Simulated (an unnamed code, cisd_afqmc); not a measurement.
Barrier from HS (SMILES [SH], doublet) + H2 (molecular hydrogen, SMILES [H][H]) to the saddle point below; geometries are wB97X-D3(BJ)/def2-SVP stationary points, and the saddle point found need not be the lowest.
```xyz
4

S      0.0557     0.2020    -0.0820
H      0.1111    -0.9724     0.7049
H      0.0492    -2.0305     1.3224
H     -1.0517    -0.2294    -0.7159
```
Charge 0, spin multiplicity 2.

Quantity: barrier height (electronic, no zero-point energy), in kcal/mol. UHF or UKS for unpaired electrons; spin-orbit terms are left out. AFQMC is phaseless with a CISD trial state; ± is one standard error, without the phaseless bias. Outlying blocks are dropped, and bars are widened where a walk drifts. Over all cases where full CI ran beside it in this data, AFQMC minus full CI had a median of +0.1 mEh and passed +0.4 mEh in a tenth of the cases. CBS(X,Y): correlation extrapolated as X^-3, Hartree-Fock from the larger set (Q,5: extrapolated as (X+1)exp(-9√X)). A bracket is a step between two methods taken in the basis named. Functionals run without relativity, which enters their misses. Double hybrids freeze cores in their MP2 part. '+ core + X2C': CCSD(T) terms for core correlation (cc-pwCVTZ, 1s frozen past Ne) and scalar relativity (cc-pVTZ-DK). For partners of very few electrons the exact lower level stands in for a higher one.

CCSD(T)/CBS(cc-pV(Q+d)Z,cc-pV(5+d)Z) + [AFQMC/CISD - CCSD(T)]/cc-pV(T+d)Z + core + X2C (unnamed code + cisd_afqmc) gives 16.9 ± 0.1 kcal/mol.

Problem. How far off this value is PBE/def2-TZVPD (unnamed code), in which direction, and which of these levels come nearer: B3LYP/def2-TZVPD, PBE0/def2-TZVPD, B2PLYP/def2-TZVPD, CCSD(T)/CBS(cc-pV(Q+d)Z,cc-pV(5+d)Z) + core + X2C?

Solution. PBE gives 10.1 kcal/mol, 6.8 kcal/mol below it. Differences of the others: B3LYP/def2-TZVPD (unnamed code) -0.5; PBE0/def2-TZVPD (unnamed code) -4.1; B2PLYP/def2-TZVPD (unnamed code) 0.0; CCSD(T)/CBS(cc-pV(Q+d)Z,cc-pV(5+d)Z) + core + X2C (unnamed code) 0.1 kcal/mol. Nearer than PBE: B3LYP/def2-TZVPD, PBE0/def2-TZVPD, B2PLYP/def2-TZVPD, CCSD(T)/CBS(cc-pV(Q+d)Z,cc-pV(5+d)Z) + core + X2C.
